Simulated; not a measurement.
HgO (Pnma, No. 62) was calculated with LDA (PAW).

Settings: plane-wave cutoff 500 eV, 6×8×12 k mesh (along the axes of the cell as run), gaussian smearing 0.02 eV, scalar-relativistic PAW data made under PBE.

Cell (relaxed at this level):

```cif
data_Hg4O4
_chemical_formula_sum 'Hg4 O4'
_space_group_name_H-M_alt 'P 1'
_space_group_IT_number 1
_cell_length_a 6.58009
_cell_length_b 5.38983
_cell_length_c 3.47736
_cell_angle_alpha 90.000
_cell_angle_beta 90.000
_cell_angle_gamma 90.000
loop_
_space_group_symop_operation_xyz
  'x, y, z'
loop_
_atom_site_label
_atom_site_type_symbol
_atom_site_fract_x
_atom_site_fract_y
_atom_site_fract_z
_atom_site_occupancy
Hg1 Hg 0.61466 0.75000 0.74962 1
Hg2 Hg 0.38534 0.25000 0.25038 1
Hg3 Hg 0.88534 0.25000 0.24962 1
Hg4 Hg 0.11466 0.75000 0.75038 1
O1 O 0.86394 0.75000 0.08530 1
O2 O 0.13606 0.25000 0.91470 1
O3 O 0.63606 0.25000 0.58530 1
O4 O 0.36394 0.75000 0.41470 1
```

### Question
What does this level give for the band gap?

### Answer

* **band gap**: 1.25 eV (on the SCF k mesh)

Spin–orbit coupling is not included.

The computed numbers hold no vibrational or temperature effects.
